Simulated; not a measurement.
in.yaml

```yaml
crystal:
  periodic: [false, false, false]
  atoms:
    - {symbol: O, position_ang: [0.000000, 0.000000, 0.000000]}
    - {symbol: C, position_ang: [0.000000, 0.000000, 1.195530]}
basis:
  gaussian: {orbitals: def2-mTZVP}
total_charge: 1
magnetization: {spin_polarized: false, initial_magnetization: 1}
correlation: {method: bccd_t, electrons: valence, diis_vectors: 12}
scf: {lower_state_search: off}
```

```sh
$ dft run in.yaml --threads 1 --pin off --events-out ev --progress --plain --max-ram 2393MiB
```

Log:

```
these checks for a lower state are left out or cut short: stability, starts, cluster_reference, orbital_swaps, neighbouring_geometries, increment
387 factors; integrals over basis functions are off by at most 7.2e-4 eV
mean field evaluation 1: about -3045.6791 eV, gradient 6.6e1 eV
mean field evaluation 2: about -3045.6844 eV, gradient 6.6e1 eV
mean field evaluation 4: about -3054.1737 eV, gradient 1.1e1 eV
mean field evaluation 8: about -3054.7322 eV, gradient 5.1e-1 eV
mean field -3054.73499032 eV, -112.2594403206 hartree, gradient 1.1e-6 eV, S^2 0.750000; 0 other end points of the search recorded, 0 dependent functions left out
2 core orbitals not correlated: weight in the atoms' cores, before any rotation towards them, 1.000 or more for the frozen orbitals, at most 0.000 for the correlated occupied ones
reference -3054.73499032 eV, -112.2594403206 hartree; 5, 4 occupied and 36, 37 virtual orbitals, 387 factors
second order -8.54225248 eV of doubles, -0.05631861 eV of singles
cycle   1  -7.62880683 eV  change    9.7e-1 eV  update   1.5e-1
cycle   2  -8.22319660 eV  change   -5.9e-1 eV  update   9.0e-2
cycle   3  -8.38169269 eV  change   -1.6e-1 eV  update   3.8e-2
cycle   4  -8.39160869 eV  change   -9.9e-3 eV  update   1.8e-2
cycle   5  -8.39160751 eV  change    1.2e-6 eV  update   6.2e-3
cycle   6  -8.39320286 eV  change   -1.6e-3 eV  update   2.6e-3
cycle   7  -8.39266268 eV  change    5.4e-4 eV  update   1.0e-3
cycle   8  -8.39211665 eV  change    5.5e-4 eV  update   4.7e-4
cycle   9  -8.39197502 eV  change    1.4e-4 eV  update   2.2e-4
cycle  10  -8.39187807 eV  change    9.7e-5 eV  update   1.3e-4
cycle  11  -8.39178777 eV  change    9.0e-5 eV  update   7.3e-5
cycle  12  -8.39182295 eV  change   -3.5e-5 eV  update   2.0e-5
cycle  13  -8.39182572 eV  change   -2.8e-6 eV  update   5.0e-6
perturbative correction -0.58465206 eV, -0.0214855668 hartree
Total energy: -3063.71146810 eV, -112.5893197946 hartree
Checks for a lower state left out: stability, starts, cluster_reference, orbital_swaps, neighbouring_geometries, increment
```

Ran on 1 thread of AMD EPYC 7B13, shared host: 1.2 s wall, 0.15 GiB peak host memory.
